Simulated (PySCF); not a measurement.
Na₂, charge +1, sextet, at a GFN2-xTB geometry of the parent state (such geometries of metal compounds can be far from the true shape) (a state made from the parent by changing its charge; the spin is typed, not shown lowest).

Here is a job for PySCF.
```python
from pyscf import gto, scf, dft

mol = gto.Mole()
mol.atom = '''
    Na   -0.00000000   -0.00000000   -1.65064203
    Na    0.00000000    0.00000000    1.65064203
'''
mol.basis = 'sto-3g'
mol.charge = 1
mol.spin = 5
mol.verbose = 4
mol.build()

mf = dft.ROKS(mol)
mf.xc = 'b3lyp'
mf.kernel()
```

What does this run give for the number of basis functions, nuclear repulsion energy?


```yaml
number_of_basis_functions: 18
nuclear_repulsion_energy: 19.3956 Eh
```

Both values are fixed by the basis set and the geometry, and don't depend on the state on which the SCF converges.
